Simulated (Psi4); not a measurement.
# PBE/cc-pVDZ (Coulomb fitting set, sweep point 1) run of BH5O (B(H2O)H3)

Aim: the vertical singlet–triplet gap of BH5O (B(H2O)H3) at PBE/cc-pVDZ (Coulomb fitting set, sweep point 1), from 2 runs. Input form: a Python script.

Program for the calculation: Psi4 1.11.

## (1) The molecule

The species is BH5O (7 atoms), meant as a singlet with charge 0. SMILES: `[H]B([H])([H])<-O`. Geometry: relaxed at GFN2-xTB.

Bond lengths: B1–O2 1.700 Å, O2–H3 0.963 Å, O2–H4 0.962 Å, B1–H5 1.182 Å, B1–H6 1.191 Å, B1–H7 1.182 Å. Angles: B1–O2–H3 102.2°, B1–O2–H4 102.2°, O2–B1–H5 103.7°, O2–B1–H6 104.3°, O2–B1–H7 103.7°, H3–O2–H4 109.6°, H5–B1–H6 114.2°, H5–B1–H7 114.8°, H6–B1–H7 114.2°.

## (2) The energy at PBE/cc-pVDZ (Coulomb fitting set, sweep point 1)

File run.py:

```python
import psi4

psi4.set_memory(1600000000)
psi4.set_num_threads(1)
psi4.core.set_output_file('bh5o.out', False)

geom = psi4.geometry("""
0 1
B      0.067800    -0.111690    -0.668890
O      0.100820    -0.146640     1.030730
H     -0.836060    -0.142600     1.252490
H      0.486320     0.708910     1.244780
H      1.210120    -0.068530    -0.970290
H     -0.544260     0.876330    -0.930190
H     -0.484730    -1.115770    -0.958620
symmetry c1
""")

options = {'basis': 'cc-pVDZ', 'reference': 'rks', 'puream': True, 'scf_type': 'df', 'dft_radial_points': 99, 'dft_spherical_points': 590, 'df_basis_scf': 'def2-universal-jfit'}
psi4.set_options(options)

energy_value, wavefunction = psi4.energy('pbe', return_wfn=True)
print(f'total energy {energy_value:.8f} hartree = {energy_value * 27.211386:.5f} eV')
```

Started as:

```sh
$ python run.py
```

bh5o.out:

```text
[...]
  Running in c1 symmetry.
[...]
  Nuclear repulsion =   38.322877331886730
[...]
  Multiplicity = 1
[...]
  Nalpha       = 9
  Nbeta        = 9
[...]
    Number of basis functions: 53
[...]
   @DF-RKS iter   1:  -102.69519086708372   -2.40428e-01   1.15310e-02 DIIS/ADIIS
[...]
   @DF-RKS iter   8:  -102.91158074633503   -3.62478e-09   2.27798e-07 DIIS
[...]
    Orbital Energies [Eh]
    ---------------------
    Doubly Occupied:
       1A    -18.865192     2A     -6.462882     3A     -1.024735
       4A     -0.574043     5A     -0.484960     6A     -0.399506
       7A     -0.338690     8A     -0.249016     9A     -0.241681
[...]
  @DF-RKS Final Energy:  -102.91158074633503
   => Energetics <=
    Nuclear Repulsion Energy =             38.3228773318867297
    One-Electron Energy =                -214.9220807104954076
    Two-Electron Energy =                  88.0560115808791579
    DFT Exchange-Correlation Energy =     -14.3683889486055136
    Empirical Dispersion Energy =           0.0000000000000000
    VV10 Nonlocal Energy =                  0.0000000000000000
    Total Energy =                       -102.9115807463350336
[...]
 Multipole Moments:
 ------------------------------------------------------------------------------------
     Multipole            Electronic (a.u.)      Nuclear  (a.u.)        Total (a.u.)
 ------------------------------------------------------------------------------------
 L = 1.  Multiply by 2.5417464519 to convert [e a0] to [Debye]
 Dipole X            :          0.1553375           -0.4776434           -0.3223059
 Dipole Y            :         -0.2203713            0.7347283            0.5143570
 Dipole Z            :          2.3255357           -0.7181296            1.6074061
 Magnitude           :                                                    1.7181963
[...]
```

On the terminal:

```text
total energy -102.91158075 hartree = -2800.36675 eV
```

Wall time 6.9 s (1 thread of AMD EPYC 9R45 (Zen 5), shared host); peak memory 0.84 GiB.

## (3) The triplet, same level

File calc.py:

```python
import psi4

psi4.set_memory(1600000000)
psi4.set_num_threads(1)
psi4.set_output_file('psi4.out', False)

mol = psi4.geometry("""
0 3
B      0.067800    -0.111690    -0.668890
O      0.100820    -0.146640     1.030730
H     -0.836060    -0.142600     1.252490
H      0.486320     0.708910     1.244780
H      1.210120    -0.068530    -0.970290
H     -0.544260     0.876330    -0.930190
H     -0.484730    -1.115770    -0.958620
units angstrom
symmetry c1
""")

options = {'reference': 'uks', 'puream': True, 'scf_type': 'df', 'dft_radial_points': 99, 'dft_spherical_points': 590, 'df_basis_scf': 'def2-universal-jfit', 'maxiter': 150}
psi4.set_options(options)

E = psi4.energy("pbe/cc-pVDZ")
print('E =', round(E, 9))
for k, v in sorted(psi4.core.scalar_variables().items()):
    print(f'{k:45s} {v:18.10f}')
```

Started as:

```sh
$ python calc.py
```

psi4.out:

```text
[...]
  Running in c1 symmetry.
[...]
  Nuclear repulsion =   38.322877331886730
[...]
  Multiplicity = 3
[...]
  Nalpha       = 10
  Nbeta        = 8
[...]
    Number of basis functions: 53
[...]
   @DF-UKS iter   1:  -102.38515072177422    6.96121e-02   1.19398e-02 DIIS/ADIIS
[...]
   @DF-UKS iter  13:  -102.67479556870285   -1.67907e-08   7.30988e-07 DIIS
[...]
   @S^2 Observed:                2.002538852E+00
[...]
    Orbital Energies [Eh]
    ---------------------
    Alpha Occupied:
       1A    -18.857769     2A     -6.544517     3A     -1.017198
       4A     -0.559888     5A     -0.535958     6A     -0.447195
       7A     -0.378406     8A     -0.348523     9A     -0.318987
      10A     -0.046617
    Alpha Virtual:
      11A      0.040534    12A      0.043928    13A      0.085966
      14A      0.112732    15A      0.115927    16A      0.201079
      17A      0.230997    18A      0.257953    19A      0.452810
      20A      0.455365    21A      0.469234    22A      0.536656
      23A      0.537407    24A      0.562239    25A      0.622026
[...]
  @DF-UKS Final Energy:  -102.67479556870285
   => Energetics <=
    Nuclear Repulsion Energy =             38.3228773318867297
    One-Electron Energy =                -214.2457653981201702
    Two-Electron Energy =                  87.5140641949981557
    DFT Exchange-Correlation Energy =     -14.2659716974675703
    Empirical Dispersion Energy =           0.0000000000000000
    VV10 Nonlocal Energy =                  0.0000000000000000
    Total Energy =                       -102.6747955687028480
[...]
 Multipole Moments:
 ------------------------------------------------------------------------------------
     Multipole            Electronic (a.u.)      Nuclear  (a.u.)        Total (a.u.)
 ------------------------------------------------------------------------------------
 L = 1.  Multiply by 2.5417464519 to convert [e a0] to [Debye]
 Dipole X            :          0.2997692           -0.4776434           -0.1778743
 Dipole Y            :         -0.4405683            0.7347283            0.2941600
 Dipole Z            :          0.6520514           -0.7181296           -0.0660782
 Magnitude           :                                                    0.3500510
[...]
```

On the terminal:

```text
E = -102.674795569
CURRENT ENERGY                                   -102.6747955687
CURRENT REFERENCE ENERGY                         -102.6747955687
DD SOLVATION ENERGY                                 0.0000000000
DFT FUNCTIONAL TOTAL ENERGY                      -102.6747955687
DFT TOTAL ENERGY                                 -102.6747955687
DFT VV10 ENERGY                                     0.0000000000
DFT XC ENERGY                                     -14.2659716975
GRID ELECTRONS ALPHA                               10.0000003488
GRID ELECTRONS BETA                                 7.9999998428
GRID ELECTRONS TOTAL                               18.0000001917
NUCLEAR REPULSION ENERGY                           38.3228773319
ONE-ELECTRON ENERGY                              -214.2457653981
PCM POLARIZATION ENERGY                             0.0000000000
PE ENERGY                                           0.0000000000
SCF ITERATION ENERGY                             -102.6747955687
SCF ITERATIONS                                     13.0000000000
SCF TOTAL ENERGY                                 -102.6747955687
TWO-ELECTRON ENERGY                                87.5140641950
XC GRID RADIAL POINTS                              99.0000000000
XC GRID SPHERICAL POINTS                          590.0000000000
XC GRID TOTAL POINTS                           390207.0000000000
```

It took 14 s on 1 thread of AMD EPYC 9R45 (Zen 5), shared host; peak memory 0.84 GiB.

## (4) Outcome

Level: PBE/cc-pVDZ (Coulomb fitting set, sweep point 1).

| quantity | value |
| --- | --- |
| singlet: total energy | -102.91158 Eh |
| singlet: dipole moment | 4.37 D |
| singlet: HOMO energy | -6.58 eV |
| singlet: LUMO energy | -0.80 eV |
| singlet: HOMO–LUMO gap | 5.78 eV |
| triplet: total energy | -102.67480 Eh |
| triplet: dipole moment | 0.89 D |
| triplet: HOMO energy (highest over α and β) | -1.27 eV |
| triplet: ⟨S²⟩ | 2.003 |
| vertical energy of the triplet above the singlet | 6.443 eV |

In words: At this shape the triplet lies 6.44 eV (622 kJ/mol) above the singlet.
